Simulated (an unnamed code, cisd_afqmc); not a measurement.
Barrier from CH2O (SMILES C=O) + H (doublet) to the saddle point below; geometries are wB97X-D3(BJ)/def2-SVP stationary points, and the saddle point found need not be the lowest.
```xyz
5

C     -0.1690    -0.0946    -0.4449
O      0.2146     0.3740     0.6075
H      0.0407    -1.9218    -0.2190
H     -1.2483    -0.3094    -0.6408
H      0.5047    -0.1936    -1.3313
```
Charge 0, spin multiplicity 2.

Quantity: barrier height (electronic, no zero-point energy), in kcal/mol. Open shells are spin-unrestricted; no spin-orbit coupling. The Monte Carlo rows (phaseless AFQMC, CISD trial, step 0.005/hartree) carry one-sigma bars that omit the constraint's bias. Outlying blocks are dropped, and bars are widened where a walk drifts. Over all cases where full CI ran beside it in this data, AFQMC minus full CI had a median of +0.1 mEh and passed +0.4 mEh in a tenth of the cases. CBS(X,Y): correlation extrapolated as X^-3, Hartree-Fock from the larger set (Q,5: extrapolated as (X+1)exp(-9√X)). A bracket is a step between two methods taken in the basis named. Functionals run without relativity, which enters their misses. Double hybrids freeze cores in their MP2 part. '+ core + X2C': CCSD(T) terms for core correlation (cc-pwCVTZ) and scalar relativity (cc-pVTZ-DK). Where a partner has so few electrons that a lower coupled-cluster level is exact, that level stands in. The UHF reference of CH3O (saddle point or complex, doublet) is spin-contaminated (<S^2> up to 0.17 over the pure value in the sets run).

CCSD(T)/CBS(cc-pVQZ,cc-pV5Z) + [AFQMC/CISD - CCSD(T)]/cc-pVTZ + core + X2C (unnamed code + cisd_afqmc) gives 3.5 ± 0.3 kcal/mol.

Problem. How far off this value is PBE/def2-TZVPD (unnamed code), in which direction, and how far these levels: wB97M-V/def2-TZVPD, B2PLYP/def2-TZVPD, CCSD(T)/CBS(cc-pVQZ,cc-pV5Z) + core + X2C?

Solution. PBE gives 0.5 kcal/mol, 3.0 kcal/mol below it. Differences of the others: wB97M-V/def2-TZVPD (unnamed code) 0.7; B2PLYP/def2-TZVPD (unnamed code) 0.2; CCSD(T)/CBS(cc-pVQZ,cc-pV5Z) + core + X2C (unnamed code) 0.4 kcal/mol.
